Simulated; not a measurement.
C4H2⁺. Charge 1, multiplicity 2. Geometry PBE-D4/def2-TZVP; atoms count from 1.

```xyz
6

C     0.352   -0.976    0.221
C     0.349    0.726   -0.690
C     0.617    0.353    0.657
C    -0.553   -0.376   -0.700
H    -1.549   -0.591   -1.099
H     0.785    0.864    1.611
```

Another isomer (doublet) lies 1.92 eV lower at PBE0-D4/def2-TZVP; other spin states weren't run for this one.

(1) Estimate the Mulliken populations from the PBE0/def2-TZVP orbitals of the program.

(2) Where does the spin sit?

(3) And the Mayer bond orders between bonded heavy atoms (over 0.3)?

Answers

(1) 
```tsv
atom	charge (e)	spin (α − β)
C1	0.10	0.48
C2	0.10	0.48
C3	0.13	0.03
C4	0.13	0.03
H5	0.27	0.00
H6	0.27	0.00
```
Mulliken values and Mayer orders depend strongly on the basis.

(2) Summed by element: C 1.01, H -0.01, of 1 unpaired in all. Largest on single atoms: C2 0.48, C1 0.48, C3 0.03.

(3) C1–C3 1.16 (1.42 Å); C1–C4 1.16 (1.42 Å); C2–C3 1.16 (1.42 Å); C2–C4 1.16 (1.42 Å). Values over 0.3 also appear between atoms too far apart for a bond (C1–C2 0.70 at 1.93 Å; C3–C4 0.41 at 1.93 Å); they arise where an orbital or an unpaired electron spreads over both atoms.
